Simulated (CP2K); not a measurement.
# CH2O2 (formic acid) at AM1, part 2 of 2

CP2K 2026.2. The steps go on from the part before.

## (3) The doublet cation

calc.inp

```
&FORCE_EVAL
    METHOD Quickstep
    &DFT
        CHARGE 1
        MULTIPLICITY 2
        LSD T
        # Quickstep
        &QS
            METHOD AM1
            EPS_DEFAULT 1.0E-10
            &SE
                &COULOMB
                    CUTOFF [angstrom] 50
                    RC_RANGE [angstrom] 0
                &END COULOMB
                &EXCHANGE
                    CUTOFF [angstrom] 50
                    RC_RANGE [angstrom] 0
                &END EXCHANGE
            &END SE
        &END QS
        # no periodic images
        &POISSON
            PERIODIC NONE
            POISSON_SOLVER ANALYTIC
        &END POISSON
        &SCF
            SCF_GUESS ATOMIC
            EPS_SCF 1.0E-07
            MAX_SCF 40
            &OT
                MINIMIZER DIIS
                PRECONDITIONER FULL_ALL
            &END OT
            &OUTER_SCF
                EPS_SCF 1.0E-07
                MAX_SCF 8
            &END OUTER_SCF
        &END SCF
        &PRINT
            &MOMENTS
                PERIODIC F
                REFERENCE COM
                MAX_MOMENT 1
            &END MOMENTS
            &MO_CUBES
                NLUMO 1
                NHOMO -1
                WRITE_CUBE F
            &END MO_CUBES
            &HIRSHFELD OFF
            &END HIRSHFELD
        &END PRINT
    &END DFT
    &SUBSYS
        &CELL
            ABC 11.4 12.3 11.9
            PERIODIC NONE
        &END CELL
        &COORD
            UNIT bohr
            O     -0.7519598    -0.8346542     2.2805782
            C     -0.4399282    -0.6596089     0.0551233
            O      0.8496398     1.1430764    -1.0967970
            H     -1.1903196    -1.9900517    -1.3573336
            H      1.5325679     2.3412384     0.1184291
        &END COORD
        &TOPOLOGY
            &CENTER_COORDINATES
            &END CENTER_COORDINATES
        &END TOPOLOGY
    &END SUBSYS
    # extra output
    &PRINT
        &FORCES ON
        &END FORCES
    &END PRINT
&END FORCE_EVAL

&GLOBAL
    PROJECT_NAME calc
    RUN_TYPE ENERGY_FORCE
    PRINT_LEVEL MEDIUM
&END GLOBAL
```

On the command line:

```console
$ OMP_NUM_THREADS=1 cp2k.psmp -i calc.inp -o calc.out
```

Output:

```text
CP2K| version string:                                       CP2K version 2026.2
 CP2K| Input file name                                                  calc.inp

 GLOBAL| Basis set file name                                           BASIS_SET
 GLOBAL| Potential file name                                           POTENTIAL
 GLOBAL| Coordinate file name                                      __STD_INPUT__
 GLOBAL| Method name                                                        CP2K
 GLOBAL| Project name                                                       calc
 GLOBAL| Run type                                                   ENERGY_FORCE
 GLOBAL| FFT library                                                       FFTW3
 GLOBAL| Diagonalization library                                       ScaLAPACK
 GLOBAL| Global print level                                               MEDIUM
 GLOBAL| Total number of message passing processes                             1
 GLOBAL| Number of threads for this process                                    1
 GLOBAL| CPU model name                          AMD EPYC 7R43 64-Core Processor

 CELL| Volume [angstrom^3]:                                          1668.618000
 CELL| Vector a [angstrom]:      11.400     0.000     0.000   |a| =    11.400000
 CELL| Vector b [angstrom]:       0.000    12.300     0.000   |b| =    12.300000
 CELL| Vector c [angstrom]:       0.000     0.000    11.900   |c| =    11.900000
 CELL| Angle (b,c), alpha [degree]:                                    90.000000
 CELL| Angle (a,c), beta  [degree]:                                    90.000000
 CELL| Angle (a,b), gamma [degree]:                                    90.000000
 CELL| Numerically orthorhombic:                                             YES
 CELL| Periodicity                                                          NONE

 GENERATE|  Preliminary Number of Bonds generated:                             0
 GENERATE|  Achieved consistency in connectivity generation.

                                   2008 - 2015

 SEMIEMPIRICAL|                             Coulomb Integral cutoff/taper values
 SEMIEMPIRICAL| Cutoff [a.u.]                                             94.486
 SEMIEMPIRICAL| Taper  [a.u.]                                             94.486
 SEMIEMPIRICAL| Range  [a.u.]                                              0.000

 SEMIEMPIRICAL|                            Exchange Integral cutoff/taper values
 SEMIEMPIRICAL| Cutoff [a.u.]                                             94.486
 SEMIEMPIRICAL| Taper  [a.u.]                                             94.486
 SEMIEMPIRICAL| Range  [a.u.]                                              0.000

 ATOMIC KIND INFORMATION

  1. Atomic kind: O                                     Number of atoms:       2

     Orbital Basis Set                                             Oxygen_STO-6G

       Number of orbital shell sets:                                           2
       Number of orbital shells:                                               2
       Number of primitive Cartesian functions:                               12
       Number of Cartesian basis functions:                                    4
       Number of spherical basis functions:                                    4
       Norm type:                                                              2

     AE Potential information for                                         Oxygen
       Gaussian exponent of the core charge distribution:               3.753049
       Electronic configuration (s p d ...):                       2   4   0   0

  2. Atomic kind: C                                     Number of atoms:       1

     Orbital Basis Set                                             Carbon_STO-6G

       Number of orbital shell sets:                                           2
       Number of orbital shells:                                               2
       Number of primitive Cartesian functions:                               12
       Number of Cartesian basis functions:                                    4
       Number of spherical basis functions:                                    4
       Norm type:                                                              2

     AE Potential information for                                         Carbon
       Gaussian exponent of the core charge distribution:               3.373250
       Electronic configuration (s p d ...):                       2   2   0   0

  3. Atomic kind: H                                     Number of atoms:       2

     Orbital Basis Set                                           Hydrogen_STO-6G

       Number of orbital shell sets:                                           1
       Number of orbital shells:                                               1
       Number of primitive Cartesian functions:                                6
       Number of Cartesian basis functions:                                    1
       Number of spherical basis functions:                                    1
       Norm type:                                                              2

     AE Potential information for                                       Hydrogen
       Gaussian exponent of the core charge distribution:              12.500000
       Electronic configuration (s p d ...):                       1   0   0   0

 MOLECULE KIND INFORMATION

 All atoms are their own molecule, skipping detailed information

 TOTAL NUMBERS AND MAXIMUM NUMBERS

  Total number of            - Atomic kinds:                                   3
                             - Atoms:                                          5
                             - Shell sets:                                     8
                             - Shells:                                         8
                             - Primitive Cartesian functions:                 48
                             - Cartesian basis functions:                     14
                             - Spherical basis functions:                     14

  Maximum angular momentum of the orbital basis functions:                     1

 MODULE QUICKSTEP: ATOMIC COORDINATES IN ANGSTROM

   Atom Kind Element         X             Y             Z       Z(eff)     Mass
      1    1 O     8      5.211525      5.615400      6.912550   6.0000  15.9994
      2    2 C     6      5.376645      5.708030      5.734890   4.0000  12.0107
      3    1 O     8      6.059055      6.661970      5.125320   6.0000  15.9994
      4    3 H     1      4.979555      5.003990      4.987450   1.0000   1.0079
      5    3 H     1      6.420445      7.296010      5.768390   1.0000   1.0079

 SCF PARAMETERS         Density guess:                                    ATOMIC
                        --------------------------------------------------------
                        max_scf:                                              40
                        max_scf_history:                                       0
                        max_diis:                                              4
                        --------------------------------------------------------
                        eps_scf:                                        1.00E-07
                        eps_scf_history:                                0.00E+00
                        eps_diis:                                       0.00E+00
                        eps_eigval:                                     1.00E-05
                        --------------------------------------------------------
                        level_shift [a.u.]:                             0.000000
                        --------------------------------------------------------
                        Outer loop SCF in use
                        No variables optimised in outer loop
                        eps_scf                                         1.00E-07
                        max_scf                                                8
                        No outer loop optimization
                        step_size                                       5.00E-01

 PW_GRID| Information for grid number                                          1
 PW_GRID| Cutoff [a.u.]                                                      1.0
 PW_GRID| spherical cutoff:                                                   NO
 PW_GRID|   Bounds   1             -4       4                Points:           9
 PW_GRID|   Bounds   2             -6       5                Points:          12
 PW_GRID|   Bounds   3             -6       5                Points:          12
 PW_GRID| Volume element (a.u.^3)   8.689         Volume (a.u.^3)     11260.3926
 PW_GRID| Grid span                                                    FULLSPACE

 POISSON| Solver                                                        ANALYTIC
 POISSON| Periodicity                                                       NONE

 Extrapolation method: initial_guess

 Spin 1

 Number of electrons:                                                          9
 Number of occupied orbitals:                                                  9
 Number of molecular orbitals:                                                 9

 Spin 2

 Number of electrons:                                                          8
 Number of occupied orbitals:                                                  8
 Number of molecular orbitals:                                                 8

 Number of orbital functions:                                                 14
 Number of independent orbital functions:                                     14

 SCF WAVEFUNCTION OPTIMIZATION

  ----------------------------------- OT ---------------------------------------
  Minimizer      : DIIS                : direct inversion
                                         in the iterative subspace
                                         using   7 DIIS vectors
                                         safer DIIS on
  Preconditioner : FULL_ALL            : diagonalization, state selective
  Precond_solver : DEFAULT
  stepsize       :    0.15000000                  energy_gap     :    0.08000000
  eps_taylor     :   0.10000E-15                  max_taylor     :             4
  ----------------------------------- OT ---------------------------------------

  Step     Update method      Time    Convergence         Total energy    Change
  ------------------------------------------------------------------------------
     1 OT DIIS     0.15E+00    0.0     0.20896414       -25.6816217926 -2.57E+01
     2 OT DIIS     0.15E+00    0.0     0.19730100       -27.3149147465 -1.63E+00
     3 OT DIIS     0.15E+00    0.0     0.10866633       -28.0328365908 -7.18E-01
     4 OT DIIS     0.15E+00    0.0     0.16174585       -27.9859874259  4.68E-02
     5 OT DIIS     0.15E+00    0.0     0.07654382       -28.4095836492 -4.24E-01
     6 OT DIIS     0.15E+00    0.0     0.06830222       -28.4606634406 -5.11E-02
[... 32 lines of this table left out ...]
    39 OT DIIS     0.15E+00    0.0     0.02260270       -28.8319791205 -1.67E-03
    40 OT DIIS     0.15E+00    0.0     0.02125412       -28.8419695699 -9.99E-03

  Leaving inner SCF loop after reaching    40 steps.

  Core-core repulsion energy [eV]:                            909.13339217589487
  Core Hamiltonian energy [eV]:                             -1254.95661983382843
  Two-electron integral energy [eV]:                         -878.01335497719379
  Electronic energy [eV]:                                   -1693.96329732242543

  Total energy [eV]:                                         -784.82990514653045

  Atomic reference energy [eV]:                               792.90233690601406
  Heat of formation [kcal/mol]:                               186.15471345831452

  outer SCF iter =    1 RMS gradient =   0.21E-01 energy =        -28.8419695699

  ----------------------------------- OT ---------------------------------------
  Minimizer      : DIIS                : direct inversion
                                         in the iterative subspace
                                         using   7 DIIS vectors
                                         safer DIIS on
  Preconditioner : FULL_ALL            : diagonalization, state selective
  Precond_solver : DEFAULT
  stepsize       :    0.15000000                  energy_gap     :    0.08000000
  eps_taylor     :   0.10000E-15                  max_taylor     :             4
  ----------------------------------- OT ---------------------------------------

  Step     Update method      Time    Convergence         Total energy    Change
  ------------------------------------------------------------------------------
     1 OT DIIS     0.15E+00    0.1     0.01454149       -28.8455300747 -3.56E-03
     2 OT DIIS     0.15E+00    0.0     0.01229686       -28.8524905892 -6.96E-03
     3 OT DIIS     0.15E+00    0.0     0.00473878       -28.8696857271 -1.72E-02
     4 OT DIIS     0.15E+00    0.0     0.00371468       -28.8718145420 -2.13E-03
     5 OT DIIS     0.15E+00    0.0     0.00285753       -28.8736794265 -1.86E-03
     6 OT DIIS     0.15E+00    0.0     0.00204241       -28.8760305808 -2.35E-03
[... 15 lines of this table left out ...]
    22 OT DIIS     0.15E+00    0.0     0.00000017       -28.8775497966 -2.46E-12
    23 OT DIIS     0.15E+00    0.0     0.00000006       -28.8775497966 -6.27E-12

  *** SCF run converged in    23 steps ***

  Core-core repulsion energy [eV]:                            909.13339217589487
  Core Hamiltonian energy [eV]:                             -1258.26109409190190
  Two-electron integral energy [eV]:                         -873.34078087264618
  Electronic energy [eV]:                                   -1694.93148452822516

  Total energy [eV]:                                         -785.79809235233017

  Atomic reference energy [eV]:                               792.90233690601406
  Heat of formation [kcal/mol]:                               163.82778431977988

  outer SCF iter =    2 RMS gradient =   0.59E-07 energy =        -28.8775497966
  outer SCF loop converged in   2 iterations or   63 steps

 POPULATION ANALYSIS

 # Atom  Element  Kind  Atomic population (alpha,beta)   Net charge  Spin moment
      1     O        1           3.353689     2.470918     0.175393     0.882771
      3     O        1           3.110957     2.990135    -0.101091     0.120822
      2     C        2           1.811590     1.910240     0.278169    -0.098650
      4     H        3           0.378388     0.284777     0.336835     0.093611
      5     H        3           0.345376     0.343930     0.310694     0.001445
 # Total charge and spin         9.000000     8.000000     1.000000

 SE_DIPOLE| Dipole type                                             non-periodic
 SE_DIPOLE| Moment [a.u.]           0.12133837       0.20270021       0.13049611
 SE_DIPOLE| Moment [Debye]          0.30841134       0.51521248       0.33168799
 SE_DIPOLE| Derivative [a.u.]       0.00000000       0.00000000       0.00000000

 *** WARNING in qs_scf_post_se.F:140 :: Printing of MO cube files not ***
 *** implemented for Semi-Empirical method.                           ***

 ENERGY| Total FORCE_EVAL ( QS ) energy [hartree]            -28.877549796608957

 FORCES| Atomic forces [hartree/bohr]
 FORCES|   Atom     x               y               z               |f|
 FORCES|      1 -2.14178981E-02 -1.26928604E-02  1.47461434E-01   1.49548352E-01
 FORCES|      2  2.54243789E-02  2.08311192E-02 -1.31725815E-01   1.35764594E-01
 FORCES|      3  3.20632948E-03  4.44100382E-03 -3.22653002E-03   6.35716600E-03
 FORCES|      4 -1.55382533E-02 -2.58219597E-02 -1.68805022E-02   3.45421811E-02
 FORCES|      5  8.32544296E-03  1.32426971E-02  4.37141367E-03   1.62416527E-02
 FORCES| Sum     1.94289029E-16  3.88578059E-16 -3.60822483E-16
 FORCES| Total atomic force                                       5.64742418E-16

 MEMORY| Estimated peak process memory [MiB]                                 188

 -------------------------------------------------------------------------------
 ----                             MULTIGRID INFO                            ----
 -------------------------------------------------------------------------------
 total grid count     :           930              cutoff [a.u.]            1.00

 -------------------------------------------------------------------------------
 -                                                                             -
 -                                T I M I N G                                  -
 -                                                                             -
 -------------------------------------------------------------------------------
 SUBROUTINE                       CALLS  ASD         SELF TIME        TOTAL TIME
                                MAXIMUM       AVERAGE  MAXIMUM  AVERAGE  MAXIMUM
 CP2K                                 1  1.0    0.005    0.005    1.676    1.676
 qs_forces                            1  2.0    0.000    0.000    1.665    1.665
 qs_energies                          1  3.0    0.000    0.000    1.662    1.662
 scf_env_do_scf                       1  4.0    0.000    0.000    1.657    1.657
 scf_env_do_scf_inner_loop           63  5.0    0.007    0.007    1.629    1.629
 qs_scf_new_mos                      63  6.0    0.001    0.001    1.519    1.519
 qs_scf_loop_do_ot                   63  7.0    0.001    0.001    1.519    1.519
 ot_scf_mini                         63  8.0    0.002    0.002    1.456    1.456
 dbcsr_multiply_generic            2798 11.3    0.076    0.076    1.287    1.287
 ot_mini                             63  9.0    0.001    0.001    0.999    0.999
 qs_ot_get_derivative               126 10.0    0.001    0.001    0.778    0.778
 make_m2s                          5596 12.3    0.039    0.039    0.596    0.596
 qs_ot_get_derivative_diag          120 11.0    0.003    0.003    0.580    0.580
 make_images                       5596 13.3    0.098    0.098    0.353    0.353
 qs_ot_get_p                        130  8.9    0.001    0.001    0.338    0.338
 -------------------------------------------------------------------------------

 -------------------------------------------------------------------------------
```

Run time: 2.9 s. Hardware: 1 thread of AMD EPYC 7R43 (Zen 3), shared host; peak memory 0.18 GiB.

## (4) What came out

The summary covers parts 1 to 2.

At AM1:

```
                                                 quantity           value
                              singlet CH2O2: total energy    -29.28686 Eh
                             singlet CH2O2: dipole moment          1.38 D
 singlet CH2O2: heat of formation at this unrelaxed shape  -93.0 kcal/mol
                  singlet CH2O2: largest force on an atom      4.545 eV/Å
                             doublet cation: total energy    -28.87755 Eh
doublet cation: heat of formation at this unrelaxed shape  163.8 kcal/mol
                 doublet cation: largest force on an atom      7.690 eV/Å
       vertical ionisation energy (to the doublet cation)       11.138 eV
```

In words: Removing an electron at fixed nuclei costs 11.14 eV (257 kcal/mol). The largest force (singlet CH2O2) is 4.55 eV/Å: the shape isn't a stationary point for this species at this level.
